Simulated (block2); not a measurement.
**DMRG/STO-3G run of [CHO2]− (formate(1-))**

What is the energy change on altering one bond length of [CHO2]− (formate(1-)) at DMRG/STO-3G? The job is set up through a Python script.

The results are computed with block2 0.5.4.

2 further runs of the same task are left out: 2 set aside as unsound or not needed. Runs told in other sessions of the task aren't counted.

**1. The system as given**

[CHO2]− has 4 atoms, charge -1, and is taken as a singlet. SMILES: `O=C[O-]`. The shape is that of a PBE0-D4/def2-TZVPD optimisation.

Bond lengths: O1–C2 1.246 Å, C2–O3 1.246 Å, C2–H4 1.139 Å. Angles: O1–C2–O3 130.4°, O1–C2–H4 114.8°, O3–C2–H4 114.8°.

**2. A single-point energy at DMRG/STO-3G**

The input, mol.xyz:

```xyz
4
CHO2
O     -1.183780     0.021190     0.418310
C     -0.008510    -0.020630     0.007780
O      0.790720    -0.973690    -0.058790
H      0.401570     0.973130    -0.367300
```

The input, dmrg.py:

```python
import numpy as np
from pyscf import cc, dft, gto, mcscf, mp, scf
from pyblock2._pyscf.ao2mo import integrals as itg
from pyblock2.driver.core import DMRGDriver, SymmetryTypes

geom = "mol.xyz"
mol = gto.M(
    atom=geom,
    basis="sto-3g",
    charge=-1,
    spin=0,
    verbose=3,
)
print("basis functions = %d" % (mol.nao))
mf = scf.RHF(mol)
mf.conv_tol = 1e-10
mf.max_cycle = 200
mf.kernel()
if not mf.converged:
    mf = mf.newton().run(mf.mo_coeff, mf.mo_occ)
print(f"reference energy = {mf.e_tot:.10f}")
# MP2, CCSD and CCSD(T) with the same frozen core
ref = mf
pt = mp.MP2(ref, frozen=3).run()
mycc = cc.CCSD(ref, frozen=3)
mycc.max_cycle = 150
mycc.kernel()
print(f"E(MP2) = {pt.e_tot:.10f}")
if mycc.converged:
    print("E(CCSD) = %.10f" % (mycc.e_tot))
    print("E(CCSD(T)) = %.10f" % (mycc.e_tot + mycc.ccsd_t()))
    print(f"T1 diagnostic = {mycc.get_t1_diagnostic():.4f}")
# a few density functionals on the same geometry and basis
ks = dft.RKS(mol, xc="hse06").set(conv_tol=1e-9, verbose=3).run()
if ks.converged:
    print(f"E(HSE06) = {ks.e_tot:.8f}")
ks = dft.RKS(mol, xc="r2scan").set(conv_tol=1e-9, verbose=3).run()
if ks.converged:
    print(f"E(r2SCAN) = {ks.e_tot:.8f}")
ks = dft.RKS(mol, xc="m06l").set(conv_tol=1e-9, verbose=3).run()
if ks.converged:
    print("E(M06-L) = %.8f" % (ks.e_tot))
ks = dft.RKS(mol, xc="lda,vwn5").set(conv_tol=1e-9, verbose=3).run()
if ks.converged:
    print("E(SVWN5) = %.8f" % (ks.e_tot))
ks = dft.RKS(mol, xc="camb3lyp").set(conv_tol=1e-9, verbose=3).run()
if ks.converged:
    print(f"E(CAM-B3LYP) = {ks.e_tot:.8f}")
# CCSD natural orbitals
occ_no, mo = mcscf.addons.make_natural_orbitals(cc.CCSD(mf, frozen=3).run())
mf.mo_coeff = mo
ncas, n_elec, spin, ecore, h1e, g2e, orb_sym = itg.get_rhf_integrals(mf, ncore=3, ncas=13, pg_symm=False, g2e_symm=1)
dmrg = DMRGDriver(scratch="./tmp", symm_type=SymmetryTypes.SU2, stack_mem=1500 << 20, n_threads=1)
# orbital ordering
idx = dmrg.orbital_reordering(h1e, g2e, method="fiedler")
print("orbital order:", idx.tolist())
h1e = h1e[np.ix_(idx, idx)]
g2e = g2e[np.ix_(idx, idx, idx, idx)]
orb_sym = np.array(orb_sym)[idx]
dmrg.initialize_system(n_sites=ncas, n_elec=n_elec, spin=spin, orb_sym=orb_sym)
mpo = dmrg.get_qc_mpo(h1e=h1e, g2e=g2e, ecore=ecore, iprint=0)
occs = np.array([1.7] * 9 + [0.3] * 4)[idx]
psi = dmrg.get_random_mps(tag="GS", bond_dim=25, nroots=1, occs=occs)
bond_dims = [25] * 4 + [50] * 3 + [75] * 2 + [100] * 4
noises = [0.001] * 4 + [0.0001] * 3 + [0.0001] * 2 + [1e-05] * 4 + [0]
thrds = [1e-08] * 13
e = dmrg.dmrg(mpo, psi, n_sweeps=19, tol=1e-06, bond_dims=bond_dims, noises=noises, thrds=thrds, iprint=1)
ms, dws, es = dmrg.get_dmrg_results()
print("DW = %.3e" % (dws[-1]))
print("E(final) = %.10f" % (e))
csf, coef = dmrg.get_csf_coefficients(psi, cutoff=0.08, iprint=1)
print("leading coefficient squared = %.4f" % (np.max(np.abs(coef)) ** 2))
# exact diagonalisation in the same space
ci = mcscf.CASCI(mf, 13, (9, 9))
ci.fix_spin_(ss=0)
ci.fcisolver.conv_tol = 1e-10
ci.fcisolver.max_cycle = 200
ci.kernel()
print("FCI energy = %.10f" % (ci.e_tot))
```

Launch:

```console
$ python dmrg.py
```

What it wrote:

```text
basis functions = 16
converged SCF energy = -185.454696223279
reference energy = -185.4546962233
E(RMP2) = -185.60209558677  E_corr = -0.147399363491093
E(SCS-RMP2) = -185.602789549138  E_corr = -0.148093325859542
E(CCSD) = -185.6161895191967  E_corr = -0.1614932959180347
E(MP2) = -185.6020955868
E(CCSD) = -185.6161895192
CCSD(T) correction = -0.0112739617851017
E(CCSD(T)) = -185.6274634810
T1 diagnostic = 0.0186
converged SCF energy = -186.250085122061
E(HSE06) = -186.25008512
converged SCF energy = -186.355621232496
E(r2SCAN) = -186.35562123
converged SCF energy = -186.407005855232
E(M06-L) = -186.40700586
converged SCF energy = -184.969033164891
E(SVWN5) = -184.96903316
converged SCF energy = -186.31539060289
E(CAM-B3LYP) = -186.31539060
E(CCSD) = -185.6161895191967  E_corr = -0.1614932959180347
orbital order: [11, 6, 12, 10, 7, 4, 2, 3, 1, 0, 5, 9, 8]

[... 36 lines left out ...]
Sweep =   12 | Direction =  forward | Bond dimension =  100 | Noise =  1.00e-05 | Dav threshold =  1.00e-08
Time elapsed =     11.378 | E =    -185.6283947598 | DE = -9.36e-07 | DW = 9.87327e-06

Sweep =   13 | Direction = backward | Bond dimension =  100 | Noise =  0.00e+00 | Dav threshold =  1.00e-07
Time elapsed =     12.786 | E =    -185.6283973329 | DE = -2.57e-06 | DW = 9.12434e-06

Sweep =   14 | Direction =  forward | Bond dimension =  100 | Noise =  0.00e+00 | Dav threshold =  1.00e-07
Time elapsed =     14.243 | E =    -185.6283985764 | DE = -1.24e-06 | DW = 9.29963e-06

Sweep =   15 | Direction = backward | Bond dimension =  100 | Noise =  0.00e+00 | Dav threshold =  1.00e-07
Time elapsed =     15.627 | E =    -185.6283989084 | DE = -3.32e-07 | DW = 9.31649e-06

DW = 9.316e-06
E(final) = -185.6283989084
DTRIE T =      0.001
Number of CSF =          3 (cutoff =      0.08)
Sum of weights of included CSF =    0.934492190352315

CSF          0 0200222222202  =   -0.947036211420728
CSF          1 0200222222220  =    0.176273875834690
CSF          2 020+-222222+-  =   -0.080883405642977
leading coefficient squared = 0.8969
CASCI E = -185.628439317938  E(CI) = -70.5745628376527  S^2 = 0.0000000
FCI energy = -185.6284393179
```

Run time: 37 s. Hardware: 1 thread of Arm Neoverse V2, shared host; peak memory 0.36 GiB.

**3. The distorted shape: the energy at DMRG/STO-3G**

The input, job.py:

```python
import numpy as np
from pyscf import cc, dft, gto, mcscf, mp, scf
from pyblock2._pyscf.ao2mo import integrals as itg
from pyblock2.driver.core import DMRGDriver, SymmetryTypes

geom = """
O     -2.57024863     0.05190133     0.90689091
C     -0.01608157    -0.03898505     0.01470207
O      1.49424424    -1.84000743    -0.11109700
H      0.75885732     1.83894918    -0.69409641
"""
mol = gto.M(
    atom=geom,
    basis="sto-3g",
    unit="bohr",
    charge=-1,
    verbose=3,
    max_memory=2000,
)
print("basis functions          = %d" % (mol.nao))
mf = scf.RHF(mol)
mf.conv_tol = 1e-10
mf.max_cycle = 200
mf.kernel()
if not mf.converged:
    mf = mf.newton().run(mf.mo_coeff, mf.mo_occ)
print("SCF energy               = %.10f" % (mf.e_tot))
# MP2, CCSD and CCSD(T) with the same frozen core
ref = mf
pt = mp.MP2(ref, frozen=3).run()
mycc = cc.CCSD(ref, frozen=3)
mycc.max_cycle = 150
mycc.kernel()
print("MP2 total energy         = %.10f" % (pt.e_tot))
if mycc.converged:
    print(f"E(CCSD)                  = {mycc.e_tot:.10f}")
    print(f"CCSD(T) total energy     = {mycc.e_tot + mycc.ccsd_t():.10f}")
    print(f"T1                       = {mycc.get_t1_diagnostic():.4f}")
# a few density functionals on the same geometry and basis
ks = dft.RKS(mol, xc="hse06").set(conv_tol=1e-9, verbose=3).run()
if ks.converged:
    print("E(HSE06)                 = %.8f" % (ks.e_tot))
ks = dft.RKS(mol, xc="r2scan").set(conv_tol=1e-9, verbose=3).run()
if ks.converged:
    print(f"E(r2SCAN)                = {ks.e_tot:.8f}")
ks = dft.RKS(mol, xc="m06l").set(conv_tol=1e-9, verbose=3).run()
if ks.converged:
    print(f"E(M06-L)                 = {ks.e_tot:.8f}")
ks = dft.RKS(mol, xc="lda,vwn5").set(conv_tol=1e-9, verbose=3).run()
if ks.converged:
    print(f"E(SVWN5)                 = {ks.e_tot:.8f}")
ks = dft.RKS(mol, xc="camb3lyp").set(conv_tol=1e-9, verbose=3).run()
if ks.converged:
    print(f"E(CAM-B3LYP)             = {ks.e_tot:.8f}")
# rotate to MP2 natural orbitals
occ_no, mo = mcscf.addons.make_natural_orbitals(mp.MP2(mf, frozen=3).run())
mf.mo_coeff = mo
ncas, n_elec, spin, ecore, h1e, g2e, orb_sym = itg.get_rhf_integrals(mf, ncore=3, ncas=13, pg_symm=False, g2e_symm=1)
driver = DMRGDriver(scratch="./tmp", symm_type=SymmetryTypes.SU2, stack_mem=1500 << 20, n_threads=1)
# orbital ordering
idx = driver.orbital_reordering(h1e, g2e, method="fiedler")
print("orbital order:", idx.tolist())
h1e = h1e[np.ix_(idx, idx)]
g2e = g2e[np.ix_(idx, idx, idx, idx)]
orb_sym = np.array(orb_sym)[idx]
driver.initialize_system(n_sites=ncas, n_elec=n_elec, spin=spin, orb_sym=orb_sym)
mpo = driver.get_qc_mpo(h1e=h1e, g2e=g2e, ecore=ecore, iprint=0)
occs = np.array([1.8] * 9 + [0.2] * 4)[idx]
ket = driver.get_random_mps(tag="GS", bond_dim=75, nroots=1, occs=occs)
bond_dims = [75] * 2 + [100] * 3
noises = [0.0001] * 2 + [1e-05] * 3 + [0]
thrds = [1e-07] * 5
e = driver.dmrg(mpo, ket, n_sweeps=11, tol=1e-06, bond_dims=bond_dims, noises=noises, thrds=thrds, iprint=1)
ms, dws, es = driver.get_dmrg_results()
print("DW                       = %.3e" % (dws[-1]))
print(f"E(final)                 = {e:.10f}")
dm1 = driver.get_1pdm(ket)
print("occupation numbers       =", np.round(np.linalg.eigvalsh(dm1)[::-1], 5).tolist())
c_act = mf.mo_coeff[:, 3:16][:, idx]
dm_ao = c_act @ dm1 @ c_act.T + 2 * mf.mo_coeff[:, :3] @ mf.mo_coeff[:, :3].T
print("dipole moment (debye)    =", np.round(scf.hf.dip_moment(mol, dm_ao, verbose=0), 4).tolist())
print("largest bipartite entropy = %.4f" % (max(driver.get_bipartite_entanglement(ket))))
# FCI check
ci = mcscf.CASCI(mf, 13, (9, 9))
ci.fix_spin_(ss=0)
ci.fcisolver.conv_tol = 1e-10
ci.fcisolver.max_cycle = 200
ci.kernel()
print(f"E(FCI)                   = {ci.e_tot:.10f}")
```

Launch:

```console
$ python job.py
```

What it wrote:

```text
basis functions          = 16
converged SCF energy = -185.429500828107
SCF energy               = -185.4295008281
E(RMP2) = -185.587126553101  E_corr = -0.157625724993667
E(SCS-RMP2) = -185.588224173111  E_corr = -0.158723345004091
E(CCSD) = -185.6061447751422  E_corr = -0.1766439470352106
MP2 total energy         = -185.5871265531
E(CCSD)                  = -185.6061447751
CCSD(T) correction = -0.0138886697670407
CCSD(T) total energy     = -185.6200334449
T1                       = 0.0289
converged SCF energy = -186.236624900185
E(HSE06)                 = -186.23662490
converged SCF energy = -186.346022830097
E(r2SCAN)                = -186.34602283
converged SCF energy = -186.393118326789
E(M06-L)                 = -186.39311833
converged SCF energy = -184.958692832129
E(SVWN5)                 = -184.95869283
converged SCF energy = -186.302048413376
E(CAM-B3LYP)             = -186.30204841
E(RMP2) = -185.587126553101  E_corr = -0.157625724993667
E(SCS-RMP2) = -185.588224173111  E_corr = -0.158723345004091
orbital order: [12, 4, 5, 11, 7, 10, 3, 0, 9, 1, 2, 6, 8]

Sweep =    0 | Direction =  forward | Bond dimension =   75 | Noise =  1.00e-04 | Dav threshold =  1.00e-07
Time elapsed =      0.950 | E =    -185.6075212118 | DW = 7.28846e-07

Sweep =    1 | Direction = backward | Bond dimension =   75 | Noise =  1.00e-04 | Dav threshold =  1.00e-07
Time elapsed =      2.238 | E =    -185.6213965436 | DE = -1.39e-02 | DW = 3.50461e-05

Sweep =    2 | Direction =  forward | Bond dimension =  100 | Noise =  1.00e-05 | Dav threshold =  1.00e-07
Time elapsed =      3.768 | E =    -185.6218830199 | DE = -4.86e-04 | DW = 1.18546e-05

Sweep =    3 | Direction = backward | Bond dimension =  100 | Noise =  1.00e-05 | Dav threshold =  1.00e-07
Time elapsed =      5.420 | E =    -185.6219704714 | DE = -8.75e-05 | DW = 1.61634e-05

Sweep =    4 | Direction =  forward | Bond dimension =  100 | Noise =  1.00e-05 | Dav threshold =  1.00e-07
Time elapsed =      7.073 | E =    -185.6219709320 | DE = -4.61e-07 | DW = 1.48563e-05

Sweep =    5 | Direction = backward | Bond dimension =  100 | Noise =  0.00e+00 | Dav threshold =  1.00e-07
Time elapsed =      8.567 | E =    -185.6219797621 | DE = -8.83e-06 | DW = 1.47422e-05

Sweep =    6 | Direction =  forward | Bond dimension =  100 | Noise =  0.00e+00 | Dav threshold =  1.00e-07
Time elapsed =     10.091 | E =    -185.6219796980 | DE = 6.41e-08 | DW = 1.47072e-05

DW                       = 1.471e-05
E(final)                 = -185.6219796980
occupation numbers       = [1.99855, 1.9983, 1.99171, 1.98841, 1.9815, 1.97265, 1.95858, 1.95033, 1.88772, 0.15354, 0.05884, 0.03288, 0.02698]
dipole moment (debye)    = [1.4048, 1.5472, -0.8579]
largest bipartite entropy = 0.5742
CASCI E = -185.622020974200  E(CI) = -68.5283555086772  S^2 = 0.0000000
E(FCI)                   = -185.6220209742
```

It took 33 s on 1 thread of Arm Neoverse V2, shared host; peak memory 0.36 GiB.

**4. What came out**

Level: DMRG/STO-3G, 3 core orbitals frozen.

| quantity | value |
| --- | --- |
| run 1, DMRG/STO-3G: total energy | -185.62840 Eh |
| run 1, DMRG/STO-3G: T1 diagnostic of the CCSD step | 0.019 |
| distorted shape: total energy | -185.62198 Eh |
| distorted shape: T1 diagnostic of the CCSD step | 0.029 |
| energy change with the O1–C2 bond stretched from 1.246 to 1.433 Å | 0.175 eV |

What this shows: With the O1–C2 bond stretched from 1.246 to 1.433 Å the energy rises by 0.17 eV (16.9 kJ/mol). The first shape isn't relaxed at this level, so the change isn't measured from a minimum. The minimal basis adds a large error of its own. The T1 diagnostic (distorted shape) of 0.029 is above the customary mark for such species, so a single reference may not serve.
